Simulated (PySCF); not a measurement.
# CH4ClSi (SMILES [SiH3][CH]Cl): U-revTPSS/DZP (density fitting, max memory mb 1860)

Aim: a structure relaxation of CH4ClSi. 

The results are computed with PySCF 2.14.0.

### Step 1. The molecule

CH4ClSi: 7 atoms, total charge 0, spin state doublet. As SMILES, `[SiH3][CH]Cl`. All atoms were displaced at random from a relaxed shape. The run starts from this shape.

Bond lengths: Si1–C2 1.952 Å, C2–Cl3 1.570 Å, Si1–H4 1.565 Å, Si1–H5 1.506 Å, Si1–H6 1.480 Å, C2–H7 1.175 Å. Angles: Si1–C2–Cl3 127.2°, Si1–C2–H7 117.4°, Cl3–C2–H7 115.1°, C2–Si1–H4 104.4°, C2–Si1–H5 106.5°, C2–Si1–H6 106.8°, H4–Si1–H5 110.5°, H4–Si1–H6 115.7°, H5–Si1–H6 112.1°.

### Step 2. A structure relaxation at U-revTPSS/DZP (density fitting, max memory mb 1860)

calc.py

```python
from pyscf import gto, dft
from pyscf import df
from pyscf.geomopt.geometric_solver import kernel as optimise

mol = gto.M(
    atom='''
Si    -0.740530     0.403329    -0.245196
C      0.926736    -0.365722     0.418465
Cl     1.136758    -1.800935     1.019230
H     -1.296366    -0.669999    -1.239251
H     -0.367364     1.661969    -0.982374
H     -1.584575     0.681146     0.938029
H      1.910802     0.255677     0.256718
''',
    basis='dzp',
    verbose=3,
    max_memory=1860,
    spin=1,
)

ks = dft.UKS(mol, xc='revtpss')
ks = ks.density_fit(auxbasis=df.aug_etb(mol, beta=2.0))
ks.max_cycle = 100
converged, mol_eq = optimise(ks, maxsteps=100, convergence_set='GAU_TIGHT')
print('converged:', converged)
print(mol_eq.tostring())

ks.reset(mol_eq)
mol = mol_eq
ks.kernel()
e_tot = ks.e_tot
print('E = %.10f Eh' % e_tot)
```

The run is started by

```console
$ OMP_NUM_THREADS=1 python calc.py
```

Standard output:

```text
convergence_set           GAU_TIGHT
maxiter                   100
----------------------------------------------------------
Custom engine selected.
Bonds will be generated from interatomic distances less than 1.20 times sum of covalent radii
21 internal coordinates being used (instead of 21 Cartesians)
Internal coordinate system (atoms numbered from 1):
Distance 1-2
Distance 1-4
Distance 1-5
Distance 1-6
Distance 2-3
Distance 2-7
Angle 2-1-4
Angle 2-1-5
Angle 2-1-6
Angle 4-1-5
Angle 4-1-6
Angle 5-1-6
Angle 1-2-7
Angle 3-2-7
Out-of-Plane 2-1-3-7
Dihedral 4-1-2-3
Dihedral 4-1-2-7
Dihedral 5-1-2-3
Dihedral 5-1-2-7
Dihedral 6-1-2-3
Dihedral 6-1-2-7
Translation-X 1-7
Translation-Y 1-7
Translation-Z 1-7
Rotation-A 1-7
Rotation-B 1-7
Rotation-C 1-7
> ===== Optimization Info: ====
> Job type: Energy minimization
> Maximum number of optimization cycles: 100
> Initial / maximum trust radius (Angstrom): 0.100 / 0.300
> Convergence Criteria:
> Will converge when all 5 criteria are reached:
>  |Delta-E| < 1.00e-06
>  RMS-Grad  < 1.00e-05
>  Max-Grad  < 1.50e-05
>  RMS-Disp  < 4.00e-05
>  Max-Disp  < 6.00e-05
> === End Optimization Info ===

Geometry optimization cycle 1
Cartesian coordinates (Angstrom)
 Atom        New coordinates             dX        dY        dZ
  Si  -0.740530   0.403329  -0.245196    0.000000  0.000000  0.000000
   C   0.926736  -0.365722   0.418465   -0.000000  0.000000  0.000000
  Cl   1.136758  -1.800935   1.019230    0.000000  0.000000  0.000000
   H  -1.296366  -0.669999  -1.239251    0.000000  0.000000  0.000000
   H  -0.367364   1.661969  -0.982374    0.000000 -0.000000  0.000000
   H  -1.584575   0.681146   0.938029    0.000000  0.000000  0.000000
   H   1.910802   0.255677   0.256718    0.000000  0.000000  0.000000

WARN: Mole.unit (angstrom) is changed to Bohr

WARN: HOMO -0.18239107271728 >= LUMO -0.182391072717252

[... 25 lines left out ...]
converged SCF energy = -789.92085984425  <S^2> = 0.75452505  2S+1 = 2.0045199
[... 99 lines left out ...]
converged SCF energy = -789.924153512458  <S^2> = 0.75484929  2S+1 = 2.0048434
[... 99 lines left out ...]
converged SCF energy = -789.924164588135  <S^2> = 0.75484161  2S+1 = 2.0048358
[... 99 lines left out ...]
converged SCF energy = -789.924175801136  <S^2> = 0.75484731  2S+1 = 2.0048415
[... 99 lines left out ...]
converged SCF energy = -789.9241763716  <S^2> = 0.7548461  2S+1 = 2.0048402
[... 100 lines left out ...]
converged SCF energy = -789.924176491257  <S^2> = 0.75484725  2S+1 = 2.0048414
[... 99 lines left out ...]
converged SCF energy = -789.924176558785  <S^2> = 0.75484679  2S+1 = 2.0048409
[... 99 lines left out ...]
converged SCF energy = -789.92417673852  <S^2> = 0.75484695  2S+1 = 2.0048411
[... 99 lines left out ...]
converged SCF energy = -789.924177843166  <S^2> = 0.75484692  2S+1 = 2.0048411
[... 99 lines left out ...]
converged SCF energy = -789.924178439143  <S^2> = 0.75484666  2S+1 = 2.0048408
[... 75 lines left out ...]
converged SCF energy = -789.924178205044  <S^2> = 0.75484661  2S+1 = 2.0048408
[... 75 lines left out ...]
converged SCF energy = -789.924178188993  <S^2> = 0.75484681  2S+1 = 2.0048409
[... 13 lines left out ...]

Geometry optimization cycle 45
Cartesian coordinates (Angstrom)
 Atom        New coordinates             dX        dY        dZ
  Si  -0.685395   0.340135  -0.234209   -0.000003  0.000008  0.000011
   C   1.028350  -0.212479   0.275643   -0.000006 -0.000015 -0.000009
  Cl   1.241655  -1.734621   1.101713    0.000001 -0.000050 -0.000071
   H  -1.297283  -0.650825  -1.169860   -0.000024  0.000019  0.000013
   H  -0.547579   1.663578  -0.909212    0.000007  0.000009  0.000018
   H  -1.571460   0.464872   0.962074    0.000004  0.000015  0.000015
   H   1.981429   0.315642   0.119207   -0.000008 -0.000001  0.000025
converged SCF energy = -789.924178187822  <S^2> = 0.75484682  2S+1 = 2.004841
--------------- DFUKS_Scanner gradients ---------------
         x                y                z
0 Si     0.0000075307     0.0000030550    -0.0000045213
1 C     0.0000029152    -0.0000063965     0.0000048017
2 Cl    -0.0000103480     0.0000002565     0.0000191413
3 H     0.0000028394    -0.0000019484     0.0000014906
4 H     0.0000024289    -0.0000013787     0.0000024913
5 H     0.0000022609    -0.0000025266     0.0000023456
6 H     0.0000056778    -0.0000039683    -0.0000053195
----------------------------------------------
cycle 45: E = -789.924178188  dE = 1.17086e-09  norm(grad) = 2.74565e-05
Step   44 : Displace = 2.467e-05/3.852e-05 (rms/max) Trust = 2.465e-05 (-) Grad = 4.699e-06/8.062e-06 (rms/max) E (change) = -789.9241781878 (+1.171e-09) Quality = -0.833
Hessian Eigenvalues: 7.51830e-05 1.31226e-04 1.92071e-04 ... 2.63433e-01 3.78969e-01 1.25787e+00
Converged! =D

converged: True
Si         -0.68539523        0.34013474       -0.23420917
C           1.02835020       -0.21247874        0.27564313
Cl          1.24165532       -1.73462083        1.10171324
H          -1.29728337       -0.65082524       -1.16986045
H          -0.54757903        1.66357791       -0.90921241
H          -1.57146009        0.46487201        0.96207369
H           1.98142883        0.31564169        0.11920684

WARN: HOMO -0.199120508538073 >= LUMO -0.199120508538059

converged SCF energy = -789.924178187623  <S^2> = 0.75484682  2S+1 = 2.004841
E = -789.9241781876 Eh
```

It took 13 min on 1 thread of Arm Neoverse V2, shared host; peak memory 0.81 GiB.

The path in brief:

```csv
step,energy from the first frame kept (eV),largest force (eV/Å)
0,0.0000,7.4758
2,-0.6440,0.5451
4,-0.6669,0.0566
6,-0.6677,0.0154
8,-0.6679,0.0122
10,-0.6680,0.0213
12,-0.6682,0.0138
14,-0.6683,0.0033
16,-0.6683,0.0015
18,-0.6683,0.0058
20,-0.6683,0.0016
22,-0.6683,0.0013
24,-0.6683,0.0009
26,-0.6683,0.0008
28,-0.6683,0.0008
30,-0.6683,0.0009
32,-0.6683,0.0011
34,-0.6683,0.0013
36,-0.6683,0.0019
38,-0.6683,0.0014
40,-0.6683,0.0014
42,-0.6683,0.0012
44,-0.6683,0.0011
```

After the run. Bond lengths: Si1–C2 1.871 Å, C2–Cl3 1.745 Å, Si1–H4 1.494 Å, Si1–H5 1.492 Å, Si1–H6 1.494 Å, C2–H7 1.101 Å. Angles: Si1–C2–Cl3 119.9°, Si1–C2–H7 127.8°, Cl3–C2–H7 112.3°, C2–Si1–H4 110.5°, C2–Si1–H5 107.5°, C2–Si1–H6 110.5°, H4–Si1–H5 110.1°, H4–Si1–H6 108.3°, H5–Si1–H6 110.1°.

### Step 3. What came out

Level: U-revTPSS/DZP (density fitting, max memory mb 1860).

| quantity | value |
| --- | --- |
| total energy at the end | -789.92418 Eh |
| dipole moment | 0.97 D |
| HOMO energy (highest over α and β) | -5.33 eV |
| LUMO energy (lowest over α and β) | -3.21 eV |
| ⟨S²⟩ | 0.755 |

**Reading.** At the final geometry: Bond lengths: Si1–C2 1.871 Å, C2–Cl3 1.745 Å, Si1–H4 1.494 Å, Si1–H5 1.492 Å, Si1–H6 1.494 Å, C2–H7 1.101 Å. Angles: Si1–C2–Cl3 119.9°, Si1–C2–H7 127.8°, Cl3–C2–H7 112.3°, C2–Si1–H4 110.5°, C2–Si1–H5 107.5°, C2–Si1–H6 110.5°, H4–Si1–H5 110.1°, H4–Si1–H6 108.3°, H5–Si1–H6 110.1°. The optimisation took 44 steps and changed the energy by -0.668 eV.
